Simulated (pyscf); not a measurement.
Single points on ωB97X-D3(BJ)/def2-SVP structures (PySCF, gas phase).

Q: Estimate by transition-state theory (the high-pressure limit) the rate constant of O=Nb(Cl)(Cl)–Cl (SMILES [O]=[Nb]([Cl])([Cl])[Cl]) + H• (SMILES [H]) -> [HO–Nb(Cl)(Cl)–Cl]• (SMILES [OH][Nb]([Cl])([Cl])[Cl]) (doublet surface; none broken, H–O formed) at 298 K, with ωB97M-D3(BJ)/def2-TZVP energies (ideal gas, 1 atm, RRHO with modes under 100 cm⁻¹ raised to 100, one conformer, R ln 2 for chiral ones without a mode under 150 cm⁻¹; no tunnelling).

A: The electronic barrier is 8.5 kcal/mol and the thermal terms add +7.3, so ΔG‡ = 15.8 kcal/mol. With k_BT/h = 6.21e+12 s⁻¹ and RT = 0.592 kcal/mol, and a volume of 4.06e-20 cm³ per molecule at 1 atm, k = 6.4e-19 cm³ molecule⁻¹ s⁻¹. The product is born with the 51 kcal/mol of the reverse barrier and needs collisions to keep. Wigner's tunnelling factor for 1383i cm⁻¹ would be 2.86, likely too low at so high a frequency. A shift of 1 kcal/mol in the barrier changes k by a factor 5.4. At the saddle there is also a short H–Nb contact that neither side keeps. This is the saddle that the search found; another between the same sides may lie lower. Open-shell species with a d-block atom are single-reference here; other states, and whether the spin sits on metal or ligand, were not checked. Elements past Kr carry the def2 core potentials, without spin-orbit coupling.
